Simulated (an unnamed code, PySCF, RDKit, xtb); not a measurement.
# Which structure has the formula C2FS+?

Task: start from the formula C2FS+ (charge +1), draw up candidate structures, narrow them down in stages, and characterise the one that lies lowest at 298.15 K.

Plan: many cheap relaxations first (GFN2-xTB), then density-functional screening, relaxation at r2SCAN-D4/def2-TZVP, vibrations and a final energy. The numbers are computed, not measured.

7 further runs of the same task are left out: 7 set aside as unsound or not needed.

**1. Candidates**

A program enumerates the bonding patterns with one Lewis structure each (two rings at most, one unusual centre or charged pair), with their diastereomers. O–O, O–halogen and N–halogen bonds and N–N–N chains are not drawn. That gives 3 candidates.

```
label     SMILES     spin
 c117   [C+]#CSF  singlet
 c584  [C+]#S#CF  singlet
 c942  F[C+]=C=S  singlet
```

Candidates are built by distance geometry, with a force field where one applies, in up to four conformers (letters a to d). 6 starts with atoms placed at random are added, to find patterns that the rules miss.

**2. Cheap relaxation of all starts**

All 9 starts are relaxed the same way. One of them, c476 (atoms placed at random), in full:

File start.xyz:

```xyz
4
c476
C      1.341940     0.210700     0.277690
C      0.572010     1.099600    -0.777320
F      0.317040    -0.640050    -0.029400
S     -1.465390    -0.208080    -1.148200
```

The run is started by

```
$ xtb start.xyz --gfn 2 --opt --chrg 1
```

The log of the run, shortened:

```text
* xtb version 6.7.1
[...]
          :  # basis functions                  22          :
[...]
          :  # electrons                        20          :
[...]
          :  Hamiltonian                  GFN2-xTB          :
[...]
          :  net charge                          1          :
          :  unpaired electrons                  0          :
[...]
   *** convergence criteria satisfied after 26 iterations ***
[...]
   *** GEOMETRY OPTIMIZATION CONVERGED AFTER 31 ITERATIONS ***
[...]
   *** convergence criteria satisfied after 3 iterations ***
[...]
         ::                     SUMMARY                     ::
         :::::::::::::::::::::::::::::::::::::::::::::::::::::
         :: total energy             -11.623471747101 Eh    ::
         :: gradient norm              0.000656240255 Eh/a0 ::
         :: HOMO-LUMO gap              0.000013471857 eV    ::
         ::.................................................::
         :: SCC energy               -11.770132111819 Eh    ::
         :: -> isotropic ES            0.130579445224 Eh    ::
         :: -> anisotropic ES         -0.007507470067 Eh    ::
         :: -> anisotropic XC          0.001999408049 Eh    ::
         :: -> dispersion             -0.001726227221 Eh    ::
         :: repulsion energy           0.146660364718 Eh    ::
         :: add. restraining           0.000000000000 Eh    ::
         :: total charge               1.000000000000 e     ::
         :::::::::::::::::::::::::::::::::::::::::::::::::::::
[...]
        10        1.0001           -0.6373236             -17.3425 (HOMO)
        11        0.9999           -0.6373231             -17.3424 (LUMO)
[...]
     #   Z          covCN         q      C6AA      α(0)
     1   6 C        1.781     0.274    24.951     8.074
     2   6 C        1.957    -0.019    31.577     9.075
     3   9 F        0.785     0.079     8.716     3.487
     4  16 S        0.992     0.666   115.202    18.154
[...]
     #   Z sym  total        # sym  WBO       # sym  WBO       # sym  WBO
 ---------------------------------------------------------------------------
     1   6 C    3.461 --     2 C    2.191     3 F    1.256
     2   6 C    3.901 --     1 C    2.191     4 S    1.577     3 F    0.133
     3   9 F    1.430 --     1 C    1.256     2 C    0.133
     4  16 S    1.632 --     2 C    1.577
 ---------------------------------------------------------------------------
[...]
molecular dipole:
                 x           y           z       tot (Debye)
 q only:       -1.243       0.687      -1.894
   full:       -1.133       0.656      -1.818       5.695
molecular quadrupole (traceless):
[...]
          | TOTAL ENERGY              -11.623471747101 Eh   |
          | GRADIENT NORM               0.000656240255 Eh/α |
          | HOMO-LUMO GAP               0.000013471857 eV   |
           -------------------------------------------------
[...]
```

**3. What the search left**

9 of the 9 relaxations converged; 6 ended on a minimum already found. 3 distinct structures remain:

| label | start | SMILES after | spin | energy (kcal/mol) |
| --- | --- | --- | --- | --- |
| c679 | random and drawn | F[C+]=C=S | singlet | 0.0 |
| c090 | random and drawn | [F][C]1[C][S]1 ‡ | singlet | 35.0 |
| c117a | drawn and random | [C+]#CSF | singlet | 52.9 |

‡ marks the bonded skeleton alone, with all bonds drawn single: no Lewis structure was assigned that passes a check against the bond lengths.

**4. Screening with a density functional**

A choice of the minima (the low ones first, few conformers of a pattern, up to a cap) and the lowest that fell apart get a single point at r2SCAN-D4/def2-SVP on the tight-binding geometry, and one at HF/STO-3G for comparison. The lowest singlets are also tried as triplets at the same geometry (label ending in t). The first, c679:

File input.yaml:

```yaml
crystal:
  periodic: [false, false, false]
  atoms:
    - {symbol: C, position_ang: [0.251408, 0.172185, 0.343895]}
    - {symbol: C, position_ang: [-0.666578, -0.518752, -0.108044]}
    - {symbol: F, position_ang: [1.173955, 0.864645, 0.798855]}
    - {symbol: S, position_ang: [-1.859725, -1.414228, -0.694975]}
basis:
  gaussian: {orbitals: def2-SVP}
total_charge: 1
hamiltonian: {xc: {name: r2SCAN}, dispersion: d4}
scf: {lower_state_search: off}
output: {orbitals: {seedname: orbitals}}
```

The run is started by

```
$ dft run input.yaml --threads 2 --pin off --max-ram 4350MiB --events-out events.jsonl --progress --plain --runs-dir runs
```

The log of the run, shortened:

```text
Warning: RAYON_NUM_THREADS=2 ignored (pool sized by the plan → 2); use --threads N
Functional definition: r2SCAN
  name "r2SCAN"
[...]
669 factors; their error is unknown
[...]
mean field -15602.26089882 eV, -573.3725124394 hartree, gradient 1.5e-6 eV, S^2 0.000000; 0 other end points of the search recorded, 0 dependent functions left out
reference -15602.26090337 eV, -573.3725126064 hartree; 18, 18 occupied and 42, 42 virtual orbitals, 669 factors
Total energy: -15602.27546911 eV, -573.3730478877 hartree
Checks for a lower state left out: stability, starts, cluster_reference, orbital_swaps, neighbouring_geometries, increment
```

Run time: 1.8 s. Hardware: 2 threads of Intel Xeon 6975P-C (Granite Rapids), shared host.

Relative energies in kcal/mol, each column from its lowest structure that stays in one piece:

| label | SMILES | spin | GFN2-xTB | HF/STO-3G | r2SCAN-D4/def2-SVP |
| --- | --- | --- | --- | --- | --- |
| c679t | F[C+]=C=S | triplet | – | – | 0.0 |
| c679 | F[C+]=C=S | singlet | 0.0 | 0.0 | 26.8 |
| c090 | [F][C]1[C][S]1 ‡ | singlet | 35.0 | 24.6 | 38.7 |
| c090t | [F][C]1[C][S]1 ‡ | triplet | – | – | 46.1 |
| c117at | [C+]#CSF | triplet | – | – | 86.1 |
| c117a | [C+]#CSF | singlet | 52.9 | 97.5 | 93.9 |

‡ marks the bonded skeleton alone, with all bonds drawn single: no Lewis structure was assigned that passes a check against the bond lengths.

**5. Refinement at r2SCAN-D4/def2-TZVP**

3 candidates are relaxed at r2SCAN-D4/def2-TZVP (chosen among the lowest in one piece, with other spins of them). The first, c679t:

Edit input.yaml of step 4 so:

```diff
@@ -8,6 +8,6 @@
 basis:
-  gaussian: {orbitals: def2-SVP}
+  gaussian: {orbitals: def2-TZVP}
 total_charge: 1
+magnetization: {spin_polarized: true, initial_magnetization: 2}
 hamiltonian: {xc: {name: r2SCAN}, dispersion: d4}
-scf: {lower_state_search: off}
-output: {orbitals: {seedname: orbitals}}
+relax: {f_tol: 0.003}
```

The run is started by

```
$ dft run input.yaml --threads 2 --pin off --max-ram 4350MiB --events-out events.jsonl --progress --plain --runs-dir runs
```

The log of the run, shortened:

```text
Warning: RAYON_NUM_THREADS=2 ignored (pool sized by the plan → 2); use --threads N
[...]
[... 2 set-up lines as earlier in the session ...]
[...]
777 factors; their error is unknown
[...]
mean field -15612.93357547 eV, -573.7647260720 hartree, gradient 2.9e-5 eV, S^2 2.037618; 0 other end points of the search recorded, 0 dependent functions left out
[...]
reference -15612.93358479 eV, -573.7647264145 hartree; 19, 17 occupied and 111, 113 virtual orbitals, 777 factors
relax step   1: F+E_penalty+E_count = -15612.94814121 eV  Δ(F+E_penalty+E_count) = +0.000e0 eV  max|allowed force component| = 1.865e0 eV/Å  Δτ_max = 0.0000 Å  (36 SCF iters, accepted)
[...]
relax step   5: F+E_penalty+E_count = -15612.99300076 eV  Δ(F+E_penalty+E_count) = -1.030e-5 eV  max|allowed force component| = 4.349e-3 eV/Å  Δτ_max = 0.0010 Å  (43 SCF iters, accepted)
[...]
relax step   6: F+E_penalty+E_count = -15612.99300226 eV  Δ(F+E_penalty+E_count) = -1.500e-6 eV  max|allowed force component| = 9.065e-5 eV/Å  Δτ_max = 0.0006 Å  (44 SCF iters, accepted)
777 factors; their error is unknown
[...]
mean field -15612.97839902 eV, -573.7663733072 hartree, gradient 4.4e-5 eV, S^2 2.039467; 1 other end points of the search recorded, 0 dependent functions left out
[...]
reference -15612.97840837 eV, -573.7663736507 hartree; 19, 17 occupied and 111, 113 virtual orbitals, 777 factors
Total energy: -15612.99301161 eV, -573.7669103099 hartree
Atom 0 at     0.252585     0.172541     0.344838 Å, force    -0.000063    -0.000086    -0.000046 eV/Å
Atom 1 at    -0.678751    -0.527189    -0.113734 Å, force     0.000008    -0.000042    -0.000062 eV/Å
Atom 2 at     1.166299     0.858990     0.794716 Å, force     0.000060     0.000091     0.000066 eV/Å
Atom 3 at    -1.841073    -1.400493    -0.686088 Å, force    -0.000005     0.000037     0.000042 eV/Å
Dipole moment:    -0.097787    -0.073466    -0.048149 e Å
```

Wall time 13 s (2 threads of Intel Xeon 6975P-C (Granite Rapids), shared host).

Energy change by step (eV): 0.0000, -0.0325, -0.0443, -0.0448, -0.0449, -0.0449.

After the run. Bond lengths: C1–C2 1.252 Å, C1–F3 1.228 Å, C2–S4 1.562 Å. Angles: C1–C2–S4 180.0°, C2–C1–F3 180.0°.

**6. Ranking at r2SCAN-D4/def2-TZVP**

| label | spin | r2SCAN-D4/def2-SVP (kcal/mol) | r2SCAN-D4/def2-TZVP, relaxed (kcal/mol) | time |
| --- | --- | --- | --- | --- |
| c679t | triplet | 0.0 | 0.0 | 13 s |
| c679 | singlet | 26.8 | 21.2 | 34 s |
| c090 | singlet | 38.7 | 30.2 | 5.4 s |

c679t: Bond lengths: C1–C2 1.252 Å, C1–F3 1.228 Å, C2–S4 1.562 Å. Angles: C1–C2–S4 180.0°, C2–C1–F3 180.0°.

c679: Bond lengths: C1–C2 1.376 Å, C1–F3 1.244 Å, C2–S4 1.521 Å. Angles: C1–C2–S4 155.3°, C2–C1–F3 128.3°.

c090: Bond lengths: C1–C2 1.428 Å, C1–F3 1.249 Å, C1–S4 1.638 Å, C2–S4 1.819 Å. Angles: C1–C2–S4 59.1°, C2–C1–F3 146.5°, C2–C1–S4 72.4°, F3–C1–S4 141.1°, C1–S4–C2 48.4°.

**7. Harmonic analysis of the finalists**

The lowest few in one piece go on as finalists. Harmonic vibrations at r2SCAN-D4/def2-TZVP test each finalist and give the zero-point energy and the thermal terms. The first, c679t:

File input.yaml:

```yaml
basis:
  gaussian:
    orbitals: def2-TZVP
crystal:
  periodic: [false, false, false]
  atoms:
    - {symbol: C, position_ang: [0.000000, 0.000000, -0.709520]}
    - {symbol: C, position_ang: [0.000000, 0.000000, 0.542397]}
    - {symbol: F, position_ang: [0.000000, 0.000000, -1.937721]}
    - {symbol: S, position_ang: [0.000000, 0.000000, 2.104844]}
magnetization:
  spin_polarized: true
  initial_magnetization: 2
scf:
  lower_state_search: off
total_charge: 1
hamiltonian:
  xc: r2scan
  dispersion: d4
phonons: {}
```

The run is started by

```
$ dft run input.yaml --threads 2 --pin off --max-ram 4350MiB --events-out events.jsonl --progress --plain --runs-dir runs
```

The log of the run, shortened:

```text
Warning: RAYON_NUM_THREADS=2 ignored (pool sized by the plan → 2); use --threads N
[... 2 set-up lines as earlier in the session ...]
[...]
777 factors; their error is unknown
[...]
mean field -15612.97839902 eV, -573.7663733073 hartree, gradient 2.3e-6 eV, S^2 2.039467; 0 other end points of the search recorded, 0 dependent functions left out
[...]
reference -15612.97840837 eV, -573.7663736507 hartree; 19, 17 occupied and 111, 113 virtual orbitals, 777 factors
[...]
777 factors; their error is unknown
[...]
mean field -15612.97839319 eV, -573.7663730929 hartree, gradient 3.2e-6 eV, S^2 2.039468; 0 other end points of the search recorded, 0 dependent functions left out
[...]
reference -15612.97840254 eV, -573.7663734364 hartree; 19, 17 occupied and 111, 113 virtual orbitals, 777 factors
[...]
777 factors; their error is unknown
[...]
777 factors; their error is unknown
mean field -15612.97825519 eV, -573.7663680214 hartree, gradient 3.2e-6 eV, S^2 2.039468; 0 other end points of the search recorded, 0 dependent functions left out
[...]
reference -15612.97826454 eV, -573.7663683649 hartree; 19, 17 occupied and 111, 113 virtual orbitals, 777 factors
Total energy: -15612.99301161 eV, -573.7669103100 hartree
Atom 0 at     0.000000     0.000000    -0.709520 Å, force    -0.000000    -0.000000    -0.000000 eV/Å
Atom 1 at     0.000000     0.000000     0.542397 Å, force    -0.000000     0.000000     0.000123 eV/Å
Atom 2 at     0.000000     0.000000    -1.937721 Å, force     0.000000    -0.000000    -0.000072 eV/Å
Atom 3 at     0.000000     0.000000     2.104844 Å, force     0.000000    -0.000000    -0.000051 eV/Å
Dipole moment:     0.000000     0.000000     0.131447 e Å
Vibrations: 201.92 201.92 272.11 272.11 675.62 1337.19 2150.87 cm⁻¹, zero-point energy 0.316888 eV
Checks for a lower state left out: stability, starts, cluster_reference, orbital_swaps, neighbouring_geometries, increment
```

Wall time 28 s (2 threads of Intel Xeon 6975P-C (Granite Rapids), shared host).

**8. Thermal terms of the finalists**

At 298.15 K and 1 atm, ideal gas, rigid rotor and harmonic oscillator:

| label | SMILES | spin | point group | lowest mode (cm⁻¹) | zero-point (kcal/mol) | G − E (kcal/mol) |
| --- | --- | --- | --- | --- | --- | --- |
| c679t | F[C+]=C=S | triplet | C∞v | 202 | 7.3 | -9.1 |
| c679 | F[C+]=C=S | singlet | Cs | 188 | 6.6 | -10.2 |
| c090 | [F][C]1[C][S]1 ‡ | singlet | Cs | 415 | 7.3 | -9.3 |

‡ marks the bonded skeleton alone, with all bonds drawn single: no Lewis structure was assigned that passes a check against the bond lengths.

**9. The final energy**

Each finalist gets a single point at CCSD(T)/def2-TZVPP.

c679t, CCSD(T)/def2-TZVPP:

File input.yaml:

```yaml
crystal:
  periodic: [false, false, false]
  atoms:
    - {symbol: C, position_ang: [0.000000, 0.000000, -0.709520]}
    - {symbol: C, position_ang: [0.000000, 0.000000, 0.542397]}
    - {symbol: F, position_ang: [0.000000, 0.000000, -1.937721]}
    - {symbol: S, position_ang: [0.000000, 0.000000, 2.104844]}
basis:
  gaussian:
    orbitals: def2-TZVPP
total_charge: 1
magnetization:
  spin_polarized: true
  initial_magnetization: 2
scf:
  omitted_lower_state_checks: [cluster_reference]
correlation:
  method: ccsd_t
  frozen_orbitals: {S: 5, F: 1, C: 1}
```

The run is started by

```
$ dft run input.yaml --threads 2 --pin off --max-ram 4350MiB --events-out events.jsonl --progress --plain --runs-dir runs
```

The log of the run, shortened:

```text
Warning: RAYON_NUM_THREADS=2 ignored (pool sized by the plan → 2); use --threads N
Functional definition: HF
  name "HF"
[...]
851 factors; integrals over basis functions are off by at most 1.1e-3 eV
[...]
mean field -15575.15097566 eV, -572.3762411391 hartree, gradient 2.9e-6 eV, S^2 2.274258; 0 other end points of the search recorded, 0 dependent functions left out
8 core orbitals not correlated: weight in the atoms' cores, before any rotation towards them, 1.000 or more for the frozen orbitals, at most 0.000 for the correlated occupied ones
reference -15575.15097566 eV, -572.3762411391 hartree; 11, 9 occupied and 116, 118 virtual orbitals, 851 factors
second order -17.10213381 eV of doubles, -0.00000000 eV of singles
cycle   1  -17.23669452 eV  change   -1.3e-1 eV  update   1.3e-1
[...]
cycle  13  -18.07519587 eV  change    1.8e-6 eV  update   9.9e-6
perturbative correction -0.89828721 eV, -0.0330114460 hartree
Total energy: -15594.12445874 eV, -573.0735037815 hartree
Checks for a lower state left out: cluster_reference
```

It took 7.8 s on 2 threads of Intel Xeon 6975P-C (Granite Rapids), shared host; peak memory 0.93 GiB.

**10. c679 at CCSD(T)/def2-TZVPP**

File input.yaml:

```yaml
crystal:
  periodic: [false, false, false]
  atoms:
    - symbol: C
      position_ang: [0.099510, 0.518592, 0.231483]
    - symbol: C
      position_ang: [-0.611816, -0.619972, -0.069069]
    - symbol: F
      position_ang: [1.187060, 0.614154, 0.827220]
    - symbol: S
      position_ang: [-1.775695, -1.408925, -0.649903]
basis:
  gaussian: {orbitals: def2-TZVPP}
total_charge: 1
correlation: {method: ccsd_t, frozen_orbitals: {S: 5, F: 1, C: 1}}
```

The run is started by

```
$ dft run input.yaml --threads 2 --pin off --max-ram 4350MiB --events-out events.jsonl --progress --plain --runs-dir runs
```

The log of the run, shortened:

```text
Warning: RAYON_NUM_THREADS=2 ignored (pool sized by the plan → 2); use --threads N
[... 2 set-up lines as earlier in the session ...]
[...]
848 factors; integrals over basis functions are off by at most 6.8e-4 eV
[...]
mean field -15573.36346302 eV, -572.3105512612 hartree, gradient 2.4e-6 eV, S^2 0.000000; 2 other end points of the search recorded, 0 dependent functions left out; unrestricted orbitals would lower it
determinant -15573.36346302 eV, -572.3105512612 hartree, with singles and doubles -15592.59285621 eV, -573.0172184265 hartree
determinant -15570.90686640 eV, -572.2202730003 hartree, with singles and doubles -15590.41925107 eV, -572.9373399110 hartree
8 core orbitals not correlated: weight in the atoms' cores, before any rotation towards them, 1.000 or more for the frozen orbitals, at most 0.000 for the correlated occupied ones
reference -15573.36346302 eV, -572.3105512612 hartree; 10, 10 occupied and 117, 117 virtual orbitals, 848 factors
second order -18.62865785 eV of doubles, -0.00000000 eV of singles
cycle   1  -19.08921985 eV  change    -1.5e0 eV  update   2.5e-2
[...]
cycle  11  -19.14027691 eV  change    7.7e-6 eV  update   6.5e-6
perturbative correction -1.09994836 eV, -0.0404223567 hartree
Total energy: -15593.60368829 eV, -573.0543658205 hartree
```

Wall time 6.6 s (2 threads of Intel Xeon 6975P-C (Granite Rapids), shared host); peak memory 0.86 GiB.

For c679, c090 the log finds that unrestricted Hartree-Fock orbitals lie lower, a sign to watch the closed-shell reference there.

**11. The ranking**

Energies in kcal/mol from c679t; G adds the thermal terms to the CCSD(T)/def2-TZVPP energy. The columns left of the relaxed level are at the tight-binding geometries.

| label | SMILES | spin | r2SCAN-D4/def2-SVP | r2SCAN-D4/def2-TZVP | HF/def2-TZVPP | MP2/def2-TZVPP | CCSD(T)/def2-TZVPP | G | share at equilibrium | T1 |
| --- | --- | --- | --- | --- | --- | --- | --- | --- | --- | --- |
| c679t | F[C+]=C=S | triplet | 0.0 | 0.0 | 0.0 | 0.0 | 0.0 | 0.0 | 100.0 % | 0.034 |
| c679 | F[C+]=C=S | singlet | 26.8 | 21.2 | 41.2 | 6.0 | 12.0 | 10.9 | < 0.1 % | 0.027 |
| c090 | [F][C]1[C][S]1 ‡ | singlet | 38.7 | 30.2 | 42.7 | 9.6 | 19.2 | 18.9 | < 0.1 % | 0.019 |

‡ marks the bonded skeleton alone, with all bonds drawn single: no Lewis structure was assigned that passes a check against the bond lengths.

Lowest found: c679t, `F[C+]=C=S`, a triplet of point group C∞v. Bond lengths: C1–C2 1.252 Å, C1–F3 1.228 Å, C2–S4 1.562 Å. Angles: C1–C2–S4 180.0°, C2–C1–F3 180.0°.

```xyz
4

C     0.0000    0.0000   -0.7095
C     0.0000    0.0000    0.5424
F     0.0000    0.0000   -1.9377
S     0.0000    0.0000    2.1048
```

**12. Density, orbitals and dipole (PBE0/def2-TZVPD)**

File input.yaml:

```yaml
crystal:
  periodic: [false, false, false]
  atoms:
    - {symbol: C, position_ang: [0.000000, 0.000000, -0.709520]}
    - {symbol: C, position_ang: [0.000000, 0.000000, 0.542397]}
    - {symbol: F, position_ang: [0.000000, 0.000000, -1.937721]}
    - {symbol: S, position_ang: [0.000000, 0.000000, 2.104844]}
basis:
  gaussian:
    orbitals: def2-TZVPD
magnetization:
  spin_polarized: true
  initial_magnetization: 2
hamiltonian:
  xc: {name: PBE0}
total_charge: 1
output: {forces: true, orbitals: {seedname: orbitals}}
```

The run is started by

```
$ dft run input.yaml --threads 2 --pin off --max-ram 4350MiB --events-out events.jsonl --progress --plain --runs-dir runs
```

The log of the run, shortened:

```text
Warning: RAYON_NUM_THREADS=2 ignored (pool sized by the plan → 2); use --threads N
Functional definition: PBE0
  name "PBE0"
[...]
860 factors; their error is unknown
[...]
mean field -15607.02171406 eV, -573.5474691723 hartree, gradient 2.3e-5 eV, S^2 2.045810; 0 other end points of the search recorded, 0 dependent functions left out
[...]
reference -15607.02174198 eV, -573.5474701986 hartree; 19, 17 occupied and 141, 143 virtual orbitals, 860 factors
Total energy: -15607.02174198 eV, -573.5474701986 hartree
Atom 0 at     0.000000     0.000000    -0.709520 Å, force     0.000000     0.000000     0.049892 eV/Å
Atom 1 at     0.000000     0.000000     0.542397 Å, force    -0.000000    -0.000000    -0.330692 eV/Å
Atom 2 at     0.000000     0.000000    -1.937721 Å, force    -0.000000    -0.000000     0.347131 eV/Å
Atom 3 at     0.000000     0.000000     2.104844 Å, force     0.000000    -0.000000    -0.066331 eV/Å
Dipole moment:     0.000000    -0.000000     0.172088 e Å
```

Wall time 2.4 s (2 threads of Intel Xeon 6975P-C (Granite Rapids), shared host).

(Part 1 of 2 ends here.)
